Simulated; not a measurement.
The input, for the program:

```yaml
crystal:
  periodic: [false, false, false]
  atoms:
    - {symbol: Al, position_ang: [-0.000937, 0.037441, 0.625752]}
    - {symbol: C, position_ang: [-0.001771, -0.137291, -1.229078]}
    - {symbol: H, position_ang: [0.046193, 0.633715, -2.104943]}
basis:
  gaussian: {orbitals: 6-31G, point_charges: [{charge: 1.00, position_ang: [4.133, -0.631, 0.603]}]}
correlation: {active_space: {window: {electrons: 2, orbitals: 2}, states: [{multiplicity: 2, weights: [1, 1, 1, 1, 1, 1, 1, 1, 1, 1, 1, 1, 1, 1, 1, 1, 1, 1, 1, 1, 1, 1, 1, 1, 1, 1, 1, 1, 1, 1]}]}}
```

```sh
$ dft run in.yaml --threads 1 --pin off --events-out ev --progress --plain --max-ram 2393MiB
```

Q: One thing in this input was set wrong on purpose, beside settings that are merely unusual. What is the gravest fault, and what does the program do?

A: Impossible set of states or weights. How the run ends: stopped by an error.
```
511 factors; integrals over basis functions are off by at most 1.6e-7 eV
mean field evaluation 1: about -7620.5608 eV, gradient 2.1e1 eV
mean field evaluation 2: about -7620.5621 eV, gradient 2.1e1 eV
mean field evaluation 4: about -7622.8209 eV, gradient 3.2e0 eV
mean field evaluation 8: about -7623.1517 eV, gradient 3.8e-1 eV
mean field evaluation 16: about -7623.2338 eV, gradient 2.2e-3 eV
mean field evaluation 32: about -7622.9616 eV, gradient 8.7e-1 eV
mean field -7623.23383576 eV, -280.1486762508 hartree, gradient 3.7e-6 eV, S^2 0.000000; 4 other end points of the search recorded, 0 dependent functions left out
reference -7623.23383576 eV, -280.1486762508 hartree; 10, 10 occupied and 14, 14 virtual orbitals, 511 factors
Error: 2 electrons in 2 orbitals have no state of multiplicity 2
```

Run time: the run behind this (3 atoms in its input) lasted 0.24 s of wall time on one thread of Arm Neoverse V1. The host was shared with other jobs. The program was a development build.
